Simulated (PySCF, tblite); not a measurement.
# C₃H₄ClN: protonation, NMR shifts

Wanted: protonation, NMR shifts for C₃H₄ClN (`N#CCCCl`).

Computed with tblite 0.8.0 and PySCF 2.14.0 and routines of our own; the level stands in each step. Atoms count from 0.

### 1 The system as given

9 atoms, charge 0, multiplicity 1; geometry from: start built from the parent or by distance geometry.

### 2 Optimising the geometry with GFN2-xTB

The job: settings as JSON, then the geometry in Å.

```
{"job": {"kind": "relax", "xc": "GFN2-xTB", "basis": "xTB"}, "charge": 0, "multiplicity": 1}
N      2.541500     0.435200    -0.792900
C      1.509100    -0.013100    -0.464300
C      0.259600    -0.599300    -0.000200
C     -0.790500     0.525300     0.151400
Cl    -2.347000    -0.175900     0.715300
H      0.375000    -1.132200     0.931700
H     -0.105200    -1.316200    -0.754200
H     -0.953400     1.055800    -0.761300
H     -0.461800     1.232400     0.924200
```

Command:

```console
$ OMP_NUM_THREADS=1 python redox_run.py task.json out
```

This one command runs all jobs of the session in turn.

Log:

```text
step      E/eV     max force
  0    -432.28850    3.640
  1    -432.02917   11.719
  2    -432.36904    1.048
  3    -432.37741    0.419
  4    -432.38405    0.450
  5    -432.38626    0.281
  6    -432.38715    0.076
  7    -432.38738    0.049
  8    -432.38752    0.052
  9    -432.38757    0.027
 10    -432.38760    0.016
 11    -432.38763    0.026
 12    -432.38765    0.024
 13    -432.38766    0.012
 14    -432.38767    0.011
 15    -432.38767    0.015
 16    -432.38768    0.010
 17    -432.38768    0.005
```

Hardware: 1 thread of Arm Neoverse V1, shared host.

Along the way: (the energy doesn't fall at every step)

```
step  energy from step 0 (eV)  largest force (eV/Å)
   0                   0.0000                3.6402
   1                   0.2593               11.7185
   2                  -0.0805                1.0483
   3                  -0.0889                0.4189
   4                  -0.0956                0.4499
   5                  -0.0978                0.2812
   6                  -0.0987                0.0765
   7                  -0.0989                0.0491
   8                  -0.0990                0.0524
   9                  -0.0991                0.0267
  10                  -0.0991                0.0159
  11                  -0.0991                0.0256
  12                  -0.0992                0.0243
  13                  -0.0992                0.0121
  14                  -0.0992                0.0112
  15                  -0.0992                0.0153
  16                  -0.0992                0.0103
  17                  -0.0992                0.0051
```

Distances of close pairs at the start and the end, largest changes first:

```
  bond  before (Å)  after (Å)  change (Å)
 N0–C1       1.173      1.142      -0.030
 C3–H7       1.068      1.090      +0.022
 C2–C3       1.546      1.526      -0.020
 C2–H5       1.080      1.094      +0.014
 C1–C2       1.456      1.443      -0.013
C3–Cl4       1.798      1.787      -0.011
 C2–H6       1.103      1.094      -0.009
 C3–H8       1.098      1.090      -0.008
```

The final coordinates are the input of the step that follows.

### 3 Vibrational analysis with GFN2-xTB

The job: settings as JSON, then the geometry in Å.

```
{"job": {"kind": "ir", "xc": "GFN2-xTB", "basis": "xTB"}, "charge": 0, "multiplicity": 1}
N      2.502533     0.418743    -0.785612
C      1.509618    -0.031371    -0.444754
C      0.249913    -0.587515    -0.014184
C     -0.780404     0.523836     0.167571
Cl    -2.337811    -0.169451     0.703368
H      0.404665    -1.119815     0.928438
H     -0.093352    -1.304653    -0.765021
H     -0.965365     1.047333    -0.770628
H     -0.462674     1.234881     0.930464
```

Log:

```text
mode    cm-1     km/mol
  1      75.8     12.58
  2     146.3     13.31
  3     281.1      0.59
  4     389.6      2.48
  5     498.1      7.05
  6     741.6      6.83
  7     779.1     10.46
  8     978.0      2.68
  9     981.6      6.93
 10    1058.6      5.62
 11    1096.3      2.16
 12    1216.6      2.44
 13    1219.8      0.98
 14    1290.1     49.38
 15    1422.9     10.06
 16    1438.6      0.47
 17    2416.9    206.40
 18    2963.0      0.80
 19    2972.9      4.84
 20    2987.0      3.29
 21    2988.0      3.06
ZPE 167.130  H(298)-E 184.379  G(298)-E 90.005 kJ/mol  S 316.53 J/(mol K)
```

Hardware: 1 thread of Arm Neoverse V1, shared host.

The strongest bands and the atoms that carry them (share of the mass-weighted mode):

```
cm⁻¹  km/mol                                atoms
  76    12.6  C3 27 %, N0 21 %, C2 19 %, Cl4 16 %
 146    13.3  N0 39 %, C2 23 %, C3 15 %, Cl4 11 %
 498     7.0                     C1 67 %, N0 11 %
 779    10.5   H8 23 %, H7 23 %, H5 20 %, H6 20 %
 982     6.9                     C2 46 %, N0 19 %
1290    49.4   C2 27 %, H6 21 %, H5 21 %, H8 11 %
1423    10.1                     H6 45 %, H5 45 %
2417   206.4                     C1 60 %, N0 39 %
```

### 4 Relaxing the molecule at PBE0-D3(BJ)/def2-SVP

The job, as its differences from that of step 3:

```diff
@@ -1,2 +1,2 @@
-{"job": {"kind": "ir", "xc": "GFN2-xTB", "basis": "xTB"}, "charge": 0, "multiplicity": 1}
+{"job": {"xc": "PBE0", "basis": "def2-SVP", "d3": "d3bj", "grid": 1, "kind": "geom"}, "charge": 0, "multiplicity": 1}
 N      2.502533     0.418743    -0.785612
```

Log:

```text
step   0  E = -631.03642541  max force = 0.033023
step   1  E = -631.03745107  max force = 0.002402
step   2  E = -631.03746272  max force = 0.000267
optimisation converged
```

Run time: 7.8 s. Hardware: 1 thread of Arm Neoverse V1, shared host.

Step by step:

```
step  energy from step 0 (eV)  largest force component (eV/Å)
   0                   0.0000                          1.6981
   1                  -0.0279                          0.1235
   2                  -0.0282                          0.0137
```

Close pairs (by a distance rule), those that changed most:

```
  bond  before (Å)  after (Å)  change (Å)
 C1–C2       1.443      1.458      +0.015
 N0–C1       1.142      1.157      +0.015
 C3–H7       1.090      1.098      +0.008
 C3–H8       1.090      1.098      +0.008
 C2–H5       1.094      1.101      +0.008
 C2–H6       1.094      1.101      +0.008
C3–Cl4       1.787      1.780      -0.007
 C2–C3       1.526      1.524      -0.002
```

The final coordinates are the input of the step that follows.

```
                         at the end point                 value
  point group (found at 0.08 Å tolerance)                    Cs
rotational constants (GHz, main isotopes)  27.315, 1.503, 1.451
                        dipole moment (D)                  2.03
```

### 5 Harmonic vibrations (C3H4ClN): PBE0-D3(BJ)/def2-SVP

The job: settings as JSON, then the geometry in Å.

```
{"job": {"xc": "PBE0", "basis": "def2-SVP", "d3": "d3bj", "grid": 2, "kind": "hessian"}, "charge": 0, "multiplicity": 1}
N      2.536747     0.409858    -0.795176
C      1.529964    -0.043530    -0.449309
C      0.246236    -0.579582    -0.013212
C     -0.787983     0.524684     0.168720
Cl    -2.338004    -0.169535     0.700236
H      0.386211    -1.124649     0.933502
H     -0.109819    -1.310701    -0.755952
H     -0.964929     1.061560    -0.772594
H     -0.465582     1.248909     0.928458
```

Log:

```text
coarse grid: 8424 points
cycle   1  E = -630.9198410990  dE =  4.603e-01  |g| = 4.364e-01  |ddm| = 3.197e+00
cycle   2  E = -630.7468419226  dE =  1.730e-01  |g| = 9.786e-01  |ddm| = 1.466e+00
cycle   3  E = -630.9688545268  dE = -2.220e-01  |g| = 7.052e-02  |ddm| = 8.584e-01
cycle   4  E = -630.9698906441  dE = -1.036e-03  |g| = 3.235e-02  |ddm| = 1.759e-01
cycle   5  E = -630.9701188972  dE = -2.283e-04  |g| = 9.785e-03  |ddm| = 4.076e-02
cycle   6  E = -630.9701432494  dE = -2.435e-05  |g| = 1.167e-03  |ddm| = 1.017e-02
cycle   7  E = -630.9701435080  dE = -2.586e-07  |g| = 4.994e-04  |ddm| = 1.638e-03
final grid: 77856 points
cycle   8  E = -631.0375077680  dE = -1.457e-05  |g| = 5.227e-03  |ddm| = 1.955e-02
cycle   9  E = -631.0375063137  dE =  1.454e-06  |g| = 5.794e-03  |ddm| = 1.067e-02
cycle  10  E = -631.0375148162  dE = -8.502e-06  |g| = 7.828e-04  |ddm| = 6.600e-03
cycle  11  E = -631.0375149657  dE = -1.495e-07  |g| = 2.197e-04  |ddm| = 1.543e-03
cycle  12  E = -631.0375149746  dE = -8.876e-09  |g| = 8.823e-05  |ddm| = 1.984e-04
cycle  13  E = -631.0375149762  dE = -1.619e-09  |g| = 2.356e-05  |ddm| = 7.429e-05
cycle  14  E = -631.0375149763  dE = -1.303e-10  |g| = 2.504e-06  |ddm| = 2.222e-05
cycle  15  E = -631.0375149763  dE = -4.547e-13  |g| = 4.252e-07  |ddm| = 3.320e-06
converged SCF energy = -631.0375149763

mode    cm-1
  1      95.3
  2     152.2
  3     302.9
  4     395.6
  5     513.6
  6     772.6
  7     800.5
  8     972.2
  9    1009.1
 10    1073.9
 11    1163.2
 12    1254.4
 13    1288.8
 14    1359.7
 15    1440.1
 16    1468.9
 17    2414.7
 18    3087.4
 19    3117.5
 20    3145.5
 21    3191.7
ZPE 173.576  H(298)-E 190.482  G(298)-E 96.710 kJ/mol  S 314.51 J/(mol K)
```

Run time: 79 s. Hardware: 1 thread of Arm Neoverse V1, shared host; peak memory 1.4 GiB.

Zero-point energy 173.58 kJ/mol (xTB gave 167.13).

### 6 Single point (C3H4ClN): wB97X-D3(BJ)/def2-TZVP

Geometry: PBE0-D3(BJ)/def2-SVP.

The job, as its differences from that of step 5:

```diff
@@ -1,2 +1,2 @@
-{"job": {"xc": "PBE0", "basis": "def2-SVP", "d3": "d3bj", "grid": 2, "kind": "hessian"}, "charge": 0, "multiplicity": 1}
+{"job": {"kind": "sp", "xc": "wB97X", "basis": "def2-TZVP", "d3": "d3bj", "grid": 2}, "charge": 0, "multiplicity": 1}
 N      2.536747     0.409858    -0.795176
```

Log:

```text
coarse grid: 8424 points
cycle   1  E = -631.7389535451  dE =  6.361e-01  |g| = 5.931e-01  |ddm| = 2.270e+00
cycle   2  E = -631.6738205118  dE =  6.513e-02  |g| = 8.815e-01  |ddm| = 1.174e+00
cycle   3  E = -631.8346015272  dE = -1.608e-01  |g| = 6.793e-02  |ddm| = 6.303e-01
cycle   4  E = -631.8354562107  dE = -8.547e-04  |g| = 4.504e-02  |ddm| = 8.887e-02
cycle   5  E = -631.8359061591  dE = -4.499e-04  |g| = 4.983e-03  |ddm| = 3.636e-02
cycle   6  E = -631.8359188599  dE = -1.270e-05  |g| = 1.422e-03  |ddm| = 1.231e-02
cycle   7  E = -631.8359197500  dE = -8.901e-07  |g| = 4.891e-04  |ddm| = 4.515e-03
final grid: 77856 points
cycle   8  E = -631.8202027923  dE = -3.687e-05  |g| = 4.860e-03  |ddm| = 4.852e-02
cycle   9  E = -631.8202043627  dE = -1.570e-06  |g| = 2.341e-03  |ddm| = 5.802e-03
cycle  10  E = -631.8202049406  dE = -5.779e-07  |g| = 5.808e-04  |ddm| = 1.770e-03
cycle  11  E = -631.8202050003  dE = -5.966e-08  |g| = 2.624e-04  |ddm| = 5.159e-04
cycle  12  E = -631.8202050144  dE = -1.413e-08  |g| = 4.425e-05  |ddm| = 2.713e-04
cycle  13  E = -631.8202050150  dE = -5.648e-10  |g| = 1.221e-05  |ddm| = 5.430e-05
converged SCF energy = -631.8202050150
```

Run time: 9.8 s. Hardware: 1 thread of Arm Neoverse V1, shared host; peak memory 0.63 GiB.

Orbitals, density, ELF and potential are computed afterwards from the orbital file.

Frontier orbitals at wB97X/def2-TZVP, with the share of their density that lies nearest to each atom:

```
orbital  energy (eV)                                    lies on
   HOMO       -11.57            Cl4 82 %; H7, H8 about 6 % each
   LUMO         1.90  Cl4 20 %; N0 15 %; C1, C3 about 13 % each
```

ELF in a plane through or near 5 of the atoms.

Values, 10 rows by 14 columns:
```
0.00 0.00 0.00 0.00 0.00 0.00 0.00 0.00 0.00 0.00 0.00 0.00 0.00 0.00
0.00 0.00 0.00 0.00 0.00 0.00 0.00 0.00 0.00 0.00 0.00 0.00 0.00 0.00
0.00 0.00 0.00 0.00 0.00 0.01 0.12 0.08 0.01 0.25 0.38 0.08 0.00 0.00
0.00 0.00 0.01 0.07 0.09 0.07 0.58 0.48 0.02 0.74 0.86 0.45 0.04 0.00
0.00 0.01 0.25 0.51 0.71 0.78 0.16 0.46 0.27 0.70 0.71 0.76 0.24 0.00
0.00 0.12 0.79 0.73 0.80 0.45 0.66 0.90 0.16 0.86 0.48 0.89 0.41 0.01
0.00 0.22 0.93 0.80 0.73 0.72 0.05 0.41 0.68 0.25 0.46 0.60 0.12 0.00
0.00 0.03 0.75 0.83 0.52 0.29 0.01 0.16 0.31 0.07 0.01 0.03 0.00 0.00
0.00 0.00 0.01 0.07 0.04 0.01 0.00 0.00 0.01 0.00 0.00 0.00 0.00 0.00
0.00 0.00 0.00 0.00 0.00 0.00 0.00 0.00 0.00 0.00 0.00 0.00 0.00 0.00
```
The map spans 10.4 Å across and 7.6 Å up, centred on the molecule. Atoms in the plane (x, y in Å): N0 (-2.6, -0.7), C1 (-1.6, -0.1), C2 (-0.3, 0.6), C3 (0.9, -0.4), Cl4 (2.4, 0.4).

On the surface of density 0.002 e/bohr³ the electrostatic potential runs from -1.61 V near N0 to 1.52 V near H6.

### 7 Geometry optimisation with GFN2-xTB

This step treats C3H5ClN+, `[NH+]#CCCCl`.

The job: settings as JSON, then the geometry in Å.

```
{"job": {"kind": "relax", "xc": "GFN2-xTB", "basis": "xTB"}, "charge": 1, "multiplicity": 1}
N      2.553000     0.403700    -0.800500
C      1.519200    -0.034900    -0.472300
C      0.263700    -0.587200    -0.010000
C     -0.790500     0.539300     0.148100
Cl    -2.341200    -0.173400     0.711600
H      0.375200    -1.126400     0.924700
H     -0.109400    -1.304900    -0.767000
H     -0.953500     1.070600    -0.767600
H     -0.456600     1.242100     0.927200
H      3.381000     0.908700    -1.108400
```

Log:

```text
step      E/eV     max force
  0    -433.60775    2.013
  1    -433.63983    3.461
  2    -433.67448    1.689
  3    -433.70722    0.637
  4    -433.71718    0.312
  5    -433.72670    0.337
  6    -433.72954    0.161
  7    -433.73140    0.090
  8    -433.73230    0.105
  9    -433.73304    0.080
 10    -433.73349    0.058
 11    -433.73388    0.051
 12    -433.73421    0.063
 13    -433.73445    0.049
 14    -433.73461    0.034
 15    -433.73473    0.038
 16    -433.73486    0.035
 17    -433.73496    0.030
 18    -433.73504    0.022
 19    -433.73510    0.023
 20    -433.73519    0.031
 21    -433.73532    0.048
 22    -433.73550    0.052
 23    -433.73569    0.054
 24    -433.73585    0.042
 25    -433.73599    0.036
 26    -433.73610    0.033
 27    -433.73618    0.027
 28    -433.73622    0.021
 29    -433.73624    0.017
 30    -433.73625    0.019
 31    -433.73627    0.015
 32    -433.73628    0.011
 33    -433.73628    0.010
```

Along the way: (not every step is listed)

```
step  energy from step 0 (eV)  largest force (eV/Å)
   0                   0.0000                2.0128
   1                  -0.0321                3.4609
   2                  -0.0667                1.6891
   3                  -0.0995                0.6374
   4                  -0.1094                0.3115
   5                  -0.1189                0.3369
   6                  -0.1218                0.1606
   7                  -0.1236                0.0904
   8                  -0.1245                0.1052
  10                  -0.1257                0.0582
  12                  -0.1265                0.0635
  14                  -0.1269                0.0342
  16                  -0.1271                0.0346
  18                  -0.1273                0.0219
  20                  -0.1274                0.0313
  22                  -0.1277                0.0518
  24                  -0.1281                0.0423
  26                  -0.1284                0.0328
  28                  -0.1285                0.0208
  29                  -0.1285                0.0168
  30                  -0.1285                0.0190
  31                  -0.1285                0.0146
  32                  -0.1285                0.0108
  33                  -0.1285                0.0099
```

Close pairs (by a distance rule), those that changed most:

```
  bond  before (Å)  after (Å)  change (Å)
 C1–C2       1.447      1.391      -0.056
 N0–C1       1.170      1.150      -0.020
 C3–H7       1.071      1.089      +0.018
 N0–H9       1.018      1.002      -0.015
 C2–H5       1.085      1.098      +0.014
 C3–H8       1.101      1.089      -0.012
 C2–H6       1.108      1.098      -0.010
C3–Cl4       1.797      1.788      -0.009
```

The final coordinates are the input of the step that follows.

### 8 Infrared spectrum with GFN2-xTB

The job: settings as JSON, then the geometry in Å.

```
{"job": {"kind": "ir", "xc": "GFN2-xTB", "basis": "xTB"}, "charge": 1, "multiplicity": 1}
N      2.504098     0.422549    -0.795843
C      1.510307    -0.044444    -0.452533
C      0.282131    -0.547236    -0.035534
C     -0.791655     0.559129     0.165394
Cl    -2.302268    -0.236046     0.697900
H      0.418026    -1.090277     0.909498
H     -0.082613    -1.269709    -0.778034
H     -0.993644     1.081208    -0.768865
H     -0.486774     1.262647     0.938876
H      3.383319     0.799924    -1.094918
```

Log:

```text
mode    cm-1     km/mol
  1      57.6      0.39
  2     131.1      1.59
  3     271.6      8.85
  4     344.3      4.49
  5     434.8     78.66
  6     491.6    192.38
  7     538.2    118.37
  8     727.7      8.80
  9     751.0     14.61
 10     933.5      0.90
 11     952.6      9.90
 12    1038.1      2.80
 13    1044.1     29.52
 14    1161.1      0.29
 15    1189.6     61.39
 16    1228.4    115.66
 17    1317.0     75.30
 18    1408.1     11.72
 19    2338.9    619.37
 20    2905.2     38.85
 21    2922.7     30.55
 22    2988.9      3.78
 23    2994.6      3.82
 24    3495.6    986.20
ZPE 189.407  H(298)-E 208.368  G(298)-E 111.147 kJ/mol  S 326.08 J/(mol K)
```

The strongest bands and the atoms that carry them (share of the mass-weighted mode):

```
cm⁻¹  km/mol                               atoms
 435    78.7           C1 43 %, H9 29 %, N0 18 %
 492   192.4                             H9 84 %
 538   118.4                    H9 57 %, C1 25 %
1190    61.4  C2 26 %, H7 20 %, H8 20 %, H6 14 %
1228   115.7  H8 24 %, H7 24 %, C2 15 %, H6 14 %
1317    75.3           H5 43 %, H6 43 %, C2 13 %
2339   619.4                    C1 63 %, N0 30 %
3496   986.2                    H9 89 %, N0 10 %
```

### 9 Geometry optimisation at PBE0-D3(BJ)/def2-SVP

This step treats C3H5ClN+, `[NH+]#CCCCl`.

The job, as its differences from that of step 8:

```diff
@@ -1,2 +1,2 @@
-{"job": {"kind": "ir", "xc": "GFN2-xTB", "basis": "xTB"}, "charge": 1, "multiplicity": 1}
+{"job": {"xc": "PBE0", "basis": "def2-SVP", "d3": "d3bj", "grid": 1, "kind": "geom"}, "charge": 1, "multiplicity": 1}
 N      2.504098     0.422549    -0.795843
```

Log:

```text
step   0  E = -631.34440832  max force = 0.033263
step   1  E = -631.34633849  max force = 0.004987
step   2  E = -631.34653744  max force = 0.001111
step   3  E = -631.34659347  max force = 0.001239
step   4  E = -631.34664990  max force = 0.001396
step   5  E = -631.34667947  max force = 0.000792
step   6  E = -631.34669191  max force = 0.000526
step   7  E = -631.34669653  max force = 0.000388
optimisation converged
```

Run time: 23 s. Hardware: 1 thread of Arm Neoverse V1, shared host; peak memory 0.41 GiB.

Step by step:

```
step  energy from step 0 (eV)  largest force component (eV/Å)
   0                   0.0000                          1.7105
   1                  -0.0525                          0.2564
   2                  -0.0579                          0.0571
   3                  -0.0595                          0.0637
   4                  -0.0610                          0.0718
   5                  -0.0618                          0.0407
   6                  -0.0621                          0.0270
   7                  -0.0623                          0.0200
```

Distances of close pairs at the start and the end, largest changes first:

```
  bond  before (Å)  after (Å)  change (Å)
 C1–C2       1.391      1.437      +0.046
C3–Cl4       1.788      1.759      -0.029
 N0–H9       1.002      1.017      +0.015
 C2–C3       1.555      1.543      -0.012
 C3–H7       1.089      1.099      +0.010
 C3–H8       1.089      1.099      +0.010
 C2–H6       1.098      1.106      +0.008
 C2–H5       1.098      1.106      +0.007
```

The end geometry stands in the next job.

```
                         at the end point                 value
  point group (found at 0.08 Å tolerance)                    Cs
rotational constants (GHz, main isotopes)  26.911, 1.452, 1.402
```

### 10 Harmonic vibrations (C3H5ClN+): PBE0-D3(BJ)/def2-SVP

The job: settings as JSON, then the geometry in Å.

```
{"job": {"xc": "PBE0", "basis": "def2-SVP", "d3": "d3bj", "grid": 2, "kind": "hessian"}, "charge": 1, "multiplicity": 1}
N      2.557777     0.419213    -0.683991
C      1.537717    -0.021435    -0.398454
C      0.246519    -0.539385    -0.039018
C     -0.830292     0.554113     0.117783
Cl    -2.346785    -0.232953     0.536309
H      0.373520    -1.106018     0.902050
H     -0.042471    -1.265699    -0.821201
H     -0.963944     1.108065    -0.821593
H     -0.559036     1.257726     0.916735
H      3.471108     0.788012    -0.937195
```

Log:

```text
coarse grid: 9048 points
cycle   1  E = -631.2415526513  dE =  8.761e-01  |g| = 3.451e-01  |ddm| = 3.303e+00
cycle   2  E = -631.2246381865  dE =  1.691e-02  |g| = 4.709e-01  |ddm| = 1.832e+00
cycle   3  E = -631.2759514655  dE = -5.131e-02  |g| = 1.367e-01  |ddm| = 8.988e-01
cycle   4  E = -631.2798103635  dE = -3.859e-03  |g| = 4.291e-02  |ddm| = 1.526e-01
cycle   5  E = -631.2802094264  dE = -3.991e-04  |g| = 9.224e-03  |ddm| = 5.295e-02
cycle   6  E = -631.2802287318  dE = -1.931e-05  |g| = 3.047e-03  |ddm| = 1.169e-02
cycle   7  E = -631.2802310509  dE = -2.319e-06  |g| = 4.613e-04  |ddm| = 3.370e-03
final grid: 83224 points
cycle   8  E = -631.3467217719  dE = -1.717e-05  |g| = 5.166e-03  |ddm| = 2.229e-02
cycle   9  E = -631.3467198566  dE =  1.915e-06  |g| = 5.876e-03  |ddm| = 1.069e-02
cycle  10  E = -631.3467285394  dE = -8.683e-06  |g| = 1.054e-03  |ddm| = 7.252e-03
cycle  11  E = -631.3467287816  dE = -2.422e-07  |g| = 3.446e-04  |ddm| = 1.788e-03
cycle  12  E = -631.3467288063  dE = -2.466e-08  |g| = 7.479e-05  |ddm| = 3.220e-04
cycle  13  E = -631.3467288075  dE = -1.199e-09  |g| = 1.712e-05  |ddm| = 6.435e-05
cycle  14  E = -631.3467288075  dE = -7.481e-11  |g| = 3.384e-06  |ddm| = 2.025e-05
converged SCF energy = -631.3467288075

mode    cm-1
  1      78.6
  2     142.7
  3     299.0
  4     404.7
  5     531.1
  6     636.6
  7     650.7
  8     760.4
  9     827.4
 10     948.6
 11     990.9
 12    1019.9
 13    1156.7
 14    1247.0
 15    1275.2
 16    1329.1
 17    1388.7
 18    1464.7
 19    2408.9
 20    3055.8
 21    3112.8
 22    3117.3
 23    3190.1
 24    3695.4
ZPE 201.764  H(298)-E 219.515  G(298)-E 124.378 kJ/mol  S 319.09 J/(mol K)
```

Run time: 1.9 min. Hardware: 1 thread of Arm Neoverse V1, shared host; peak memory 1.5 GiB.

Zero-point energy 201.76 kJ/mol (xTB gave 189.41).

[end of part 1 of 2]
